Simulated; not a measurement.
Born–Oppenheimer molecular dynamics of CH6Si + H3N (12 atoms, charge 0, multiplicity 1). It starts from a relaxed structure.

All numbers below come from RKS PBE0-D4/6-31G*.

| Property | Result |
| --- | --- |
| ensemble | NVT, Nosé–Hoover chain |
| time step | 0.5 fs |
| steps asked | 250 |
| set temperature | 300 K |
| thermostat | time constant 100 fs, chain length 1 |
| masses | H 2.014 u |
| seed | 888141 |

Frames 1 fs apart, positions in Å, forces in eV/Å.

Velocities at 20 fs (Å/ps):

```
N -0.97 -1.37 -5.11
H -5.37 -3.67 -0.46
H -6.57 10.23 -10.71
H 5.61 6.26 1.18
C 1.28 -0.49 2.80
Si -0.44 -0.59 0.43
H -4.45 4.64 -4.39
H -9.46 -6.12 13.34
H 5.58 17.96 4.93
H 11.92 -2.94 9.22
H 13.07 5.93 -9.72
H -5.04 -11.55 9.43
```

```xyz
12
Properties=species:S:1:pos:R:3:forces:R:3 time_fs=20 energy_less_start_eV=0.164 T=176
N -0.269 0.537 -2.025 -0.36 0.27 0.19
H -0.911 1.298 -1.770 0.92 0.16 -0.03
H 0.533 0.873 -2.568 -0.55 0.27 0.33
H -0.853 0.028 -2.667 0.00 -0.69 -0.44
C 0.333 -1.333 0.892 0.01 0.26 0.30
Si 0.001 0.521 1.268 -0.14 -0.51 -0.20
H -0.513 -1.934 1.288 0.23 0.23 -0.47
H 1.185 -1.614 1.542 -0.05 0.00 -0.50
H 0.539 -1.553 -0.185 -0.24 0.20 0.93
H -1.367 1.010 0.889 0.12 -0.14 0.03
H 0.980 1.474 0.703 0.20 0.03 -0.23
H 0.139 0.712 2.743 -0.12 -0.07 0.09
12
Properties=species:S:1:pos:R:3:forces:R:3 time_fs=21 energy_less_start_eV=0.161 T=179
N -0.271 0.535 -2.030 -0.07 0.59 0.44
H -0.914 1.295 -1.771 0.92 0.13 -0.02
H 0.525 0.883 -2.578 -0.57 0.23 0.38
H -0.848 0.033 -2.667 -0.28 -0.94 -0.75
C 0.334 -1.334 0.895 -0.06 0.39 0.44
Si 0.000 0.520 1.268 0.31 -0.40 -0.07
H -0.516 -1.929 1.282 0.18 0.18 -0.48
H 1.176 -1.620 1.554 0.00 0.00 -0.51
H 0.544 -1.535 -0.178 -0.19 0.08 0.75
H -1.355 1.007 0.898 -0.11 -0.06 -0.06
H 0.993 1.480 0.693 -0.01 -0.17 -0.08
H 0.134 0.700 2.753 -0.11 -0.04 -0.04
12
Properties=species:S:1:pos:R:3:forces:R:3 time_fs=22 energy_less_start_eV=0.156 T=183
N -0.272 0.535 -2.034 0.10 0.70 0.56
H -0.913 1.292 -1.771 0.82 0.14 0.00
H 0.515 0.895 -2.586 -0.49 0.20 0.36
H -0.844 0.033 -2.671 -0.43 -1.04 -0.87
C 0.336 -1.334 0.899 -0.14 0.57 0.61
Si 0.000 0.519 1.269 0.74 -0.31 0.06
H -0.520 -1.923 1.275 0.09 0.11 -0.46
H 1.166 -1.626 1.564 0.08 0.00 -0.48
H 0.548 -1.516 -0.167 -0.12 -0.05 0.46
H -1.344 1.003 0.907 -0.34 0.03 -0.15
H 1.007 1.485 0.682 -0.21 -0.34 0.06
H 0.128 0.689 2.762 -0.09 -0.01 -0.17
12
Properties=species:S:1:pos:R:3:forces:R:3 time_fs=23 energy_less_start_eV=0.149 T=189
N -0.273 0.534 -2.039 0.09 0.55 0.48
H -0.908 1.290 -1.772 0.63 0.20 0.05
H 0.502 0.908 -2.593 -0.34 0.18 0.29
H -0.842 0.028 -2.679 -0.39 -0.93 -0.76
C 0.337 -1.333 0.902 -0.21 0.75 0.80
Si 0.000 0.518 1.269 1.11 -0.24 0.19
H -0.522 -1.916 1.265 -0.03 0.02 -0.41
H 1.157 -1.632 1.571 0.18 -0.01 -0.42
H 0.551 -1.497 -0.154 -0.03 -0.17 0.09
H -1.334 1.000 0.916 -0.55 0.10 -0.22
H 1.019 1.488 0.672 -0.38 -0.48 0.19
H 0.122 0.676 2.771 -0.08 0.02 -0.28
12
Properties=species:S:1:pos:R:3:forces:R:3 time_fs=24 energy_less_start_eV=0.143 T=193
N -0.274 0.534 -2.043 -0.06 0.18 0.25
H -0.900 1.289 -1.772 0.38 0.28 0.10
H 0.487 0.922 -2.598 -0.13 0.18 0.17
H -0.841 0.018 -2.690 -0.20 -0.65 -0.45
C 0.338 -1.332 0.907 -0.29 0.92 0.95
Si 0.000 0.517 1.270 1.38 -0.19 0.31
H -0.525 -1.910 1.253 -0.16 -0.07 -0.34
H 1.149 -1.639 1.577 0.28 -0.03 -0.34
H 0.555 -1.480 -0.141 0.06 -0.27 -0.28
H -1.327 0.997 0.923 -0.71 0.16 -0.29
H 1.030 1.489 0.663 -0.51 -0.58 0.29
H 0.115 0.665 2.778 -0.06 0.06 -0.36
12
Properties=species:S:1:pos:R:3:forces:R:3 time_fs=25 energy_less_start_eV=0.144 T=193
N -0.275 0.534 -2.047 -0.26 -0.27 -0.07
H -0.890 1.289 -1.772 0.09 0.36 0.15
H 0.472 0.937 -2.602 0.09 0.17 0.04
H -0.842 0.006 -2.703 0.06 -0.27 -0.05
C 0.338 -1.331 0.912 -0.35 1.04 1.00
Si 0.001 0.516 1.270 1.53 -0.14 0.41
H -0.529 -1.903 1.239 -0.27 -0.16 -0.27
H 1.141 -1.645 1.580 0.36 -0.06 -0.25
H 0.559 -1.463 -0.129 0.15 -0.35 -0.58
H -1.323 0.995 0.929 -0.79 0.20 -0.33
H 1.038 1.488 0.655 -0.59 -0.63 0.36
H 0.108 0.653 2.784 -0.04 0.10 -0.42
12
Properties=species:S:1:pos:R:3:forces:R:3 time_fs=26 energy_less_start_eV=0.149 T=189
N -0.276 0.534 -2.051 -0.42 -0.66 -0.37
H -0.880 1.292 -1.771 -0.18 0.39 0.19
H 0.457 0.952 -2.606 0.28 0.15 -0.09
H -0.842 -0.008 -2.717 0.30 0.12 0.34
C 0.339 -1.328 0.918 -0.39 1.09 0.92
Si 0.002 0.515 1.271 1.54 -0.09 0.49
H -0.534 -1.898 1.224 -0.34 -0.22 -0.21
H 1.136 -1.652 1.583 0.42 -0.08 -0.15
H 0.563 -1.448 -0.120 0.20 -0.39 -0.74
H -1.322 0.994 0.933 -0.79 0.20 -0.35
H 1.043 1.483 0.648 -0.63 -0.65 0.40
H 0.101 0.642 2.787 -0.01 0.15 -0.44
12
Properties=species:S:1:pos:R:3:forces:R:3 time_fs=27 energy_less_start_eV=0.150 T=189
N -0.278 0.534 -2.055 -0.48 -0.86 -0.59
H -0.870 1.295 -1.770 -0.38 0.33 0.21
H 0.444 0.969 -2.611 0.40 0.08 -0.17
H -0.841 -0.021 -2.729 0.45 0.44 0.63
C 0.339 -1.325 0.925 -0.40 1.04 0.69
Si 0.004 0.514 1.272 1.41 -0.03 0.53
H -0.540 -1.893 1.208 -0.35 -0.24 -0.15
H 1.133 -1.659 1.585 0.44 -0.09 -0.07
H 0.568 -1.435 -0.114 0.21 -0.39 -0.72
H -1.326 0.993 0.936 -0.69 0.16 -0.34
H 1.046 1.476 0.644 -0.62 -0.62 0.42
H 0.094 0.631 2.789 0.01 0.19 -0.43
12
Properties=species:S:1:pos:R:3:forces:R:3 time_fs=28 energy_less_start_eV=0.143 T=195
N -0.279 0.533 -2.059 -0.43 -0.80 -0.71
H -0.862 1.301 -1.767 -0.50 0.17 0.18
H 0.432 0.985 -2.616 0.42 -0.03 -0.19
H -0.838 -0.032 -2.738 0.50 0.65 0.79
C 0.339 -1.320 0.932 -0.39 0.89 0.34
Si 0.006 0.513 1.273 1.15 0.02 0.55
H -0.548 -1.890 1.192 -0.30 -0.22 -0.10
H 1.132 -1.666 1.587 0.41 -0.09 -0.03
H 0.575 -1.424 -0.112 0.18 -0.37 -0.54
H -1.333 0.994 0.937 -0.51 0.11 -0.31
H 1.045 1.465 0.641 -0.56 -0.55 0.40
H 0.087 0.622 2.788 0.03 0.24 -0.38
12
Properties=species:S:1:pos:R:3:forces:R:3 time_fs=29 energy_less_start_eV=0.131 T=205
N -0.281 0.531 -2.064 -0.27 -0.49 -0.70
H -0.857 1.307 -1.763 -0.52 -0.07 0.12
H 0.422 1.002 -2.622 0.37 -0.18 -0.14
H -0.832 -0.040 -2.744 0.42 0.73 0.80
C 0.338 -1.315 0.940 -0.35 0.64 -0.08
Si 0.009 0.511 1.274 0.79 0.07 0.55
H -0.558 -1.887 1.174 -0.17 -0.16 -0.07
H 1.133 -1.674 1.588 0.32 -0.07 -0.01
H 0.582 -1.415 -0.112 0.12 -0.33 -0.25
H -1.342 0.995 0.936 -0.29 0.03 -0.27
H 1.042 1.452 0.641 -0.46 -0.45 0.36
H 0.080 0.614 2.786 0.06 0.28 -0.31
12
Properties=species:S:1:pos:R:3:forces:R:3 time_fs=30 energy_less_start_eV=0.123 T=211
N -0.284 0.529 -2.070 -0.02 0.03 -0.56
H -0.854 1.313 -1.759 -0.49 -0.36 0.03
H 0.414 1.017 -2.629 0.26 -0.35 -0.06
H -0.825 -0.045 -2.745 0.24 0.67 0.67
C 0.338 -1.310 0.947 -0.30 0.33 -0.48
Si 0.012 0.510 1.276 0.37 0.10 0.54
H -0.569 -1.886 1.157 0.00 -0.08 -0.03
H 1.135 -1.682 1.589 0.18 -0.03 -0.03
H 0.590 -1.407 -0.113 0.05 -0.28 0.07
H -1.353 0.996 0.934 -0.05 -0.05 -0.21
H 1.037 1.436 0.642 -0.32 -0.30 0.29
H 0.073 0.606 2.782 0.08 0.32 -0.21
12
Properties=species:S:1:pos:R:3:forces:R:3 time_fs=31 energy_less_start_eV=0.132 T=205
N -0.286 0.527 -2.076 0.32 0.65 -0.30
H -0.853 1.317 -1.755 -0.42 -0.63 -0.06
H 0.408 1.031 -2.636 0.13 -0.51 0.03
H -0.816 -0.047 -2.744 -0.03 0.48 0.40
C 0.337 -1.304 0.954 -0.23 -0.03 -0.83
Si 0.015 0.509 1.277 -0.08 0.10 0.53
H -0.579 -1.885 1.139 0.18 0.02 0.01
H 1.138 -1.691 1.590 0.02 0.03 -0.07
H 0.598 -1.400 -0.114 -0.02 -0.22 0.36
H -1.364 0.997 0.932 0.19 -0.13 -0.16
H 1.030 1.419 0.645 -0.14 -0.12 0.19
H 0.067 0.601 2.777 0.10 0.36 -0.09
```

Of the whole run (125 fs, mean temperature of the second half 183 K): The conserved energy stayed within 0.11 meV per atom of its start (net change 0.061 meV per atom), so the integration is sound. The mean temperature of the second half is 39 % below the set value. A run of 0.12 ps of so small a system gives no equilibrium averages.

The run took 13 min on 1 thread of Arm Neoverse N1, with other jobs on the host, peak memory 0.11 GiB.
